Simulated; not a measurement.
A run for the program: R-CAM-B3LYP/def2-TZVPPD on H2O (SMILES O) with ghost functions. Files ending in .json are basis or fitting sets from the Basis Set Exchange.

Input:
```yaml
crystal:
  periodic: [false, false, false]
  atoms:
    - {symbol: O, position_ang: [-0.32912048, 0.46415497, 0.02710747]}
    - {symbol: H, position_ang: [-0.71488718, -0.33334068, -0.35451210]}
    - {symbol: H, position_ang: [0.54676287, 0.55023295, -0.36768104]}
basis:
  gaussian:
    orbitals: def2-TZVPPD.json
    ghost_atoms:
      - {symbol: F, position_ang: [0.38844905, -0.50245877, 3.96601233]}
      - {symbol: Cl, position_ang: [0.08508484, -0.09257964, 2.37571159]}
hamiltonian:
  xc: {name: CAM-B3LYP}
scf: {lower_state_search: off}
```

It printed:

```
WARN dft: RAYON_NUM_THREADS=2 ignored (pool sized by the plan → 2); use --threads N
Functional definition: CAM-B3LYP
these checks for a lower state are left out or cut short: stability, starts, cluster_reference, orbital_swaps, neighbouring_geometries, increment
integrals: 0.08 GiB planned
817 factors; their error is unknown
integrals: 0.11 GiB planned
219 factors; integrals over basis functions are off by at most 4.2e-5 eV
mean field: 0.57 GiB planned
mean field evaluation 1: about -2076.2734 eV, gradient 4.9e1 eV
mean field evaluation 2: about -2072.8631 eV, gradient 6.7e1 eV
mean field evaluation 4: about -2080.0704 eV, gradient 2.4e-1 eV
mean field evaluation 8: about -2080.0744 eV, gradient 2.3e-1 eV
mean field -2080.07443818 eV, -76.4413256781 hartree, gradient 4.6e-6 eV, S^2 0.000000; 0 other end points of the search recorded, 0 dependent functions left out
reference -2080.07453019 eV, -76.4413290594 hartree; 5, 5 occupied and 160, 160 virtual orbitals, 817 factors
Total energy: -2080.07453019 eV, -76.4413290594 hartree
Checks for a lower state left out: stability, starts, cluster_reference, orbital_swaps, neighbouring_geometries, increment
```

The run converged.

Cost: about 1.5 core-seconds (a rough figure).
